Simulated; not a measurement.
**Surface energy of the (11-20) face of hcp Zr at several levels of theory**

No measured value is used here.

| level (code) | value (J/m²) |
|---|---|
| LDA | 1.91 |
| PBE | 1.67 |
| r²SCAN | ? |

Question: Fill in the missing entries.

Answer: 
- r²SCAN, value (J/m²): 1.76

Computed faces are unreconstructed. Each level is taken at its own relaxed cell. The program's density-functional and Hartree–Fock values are scalar-relativistic unless marked +SOC, with PAW data made under PBE.
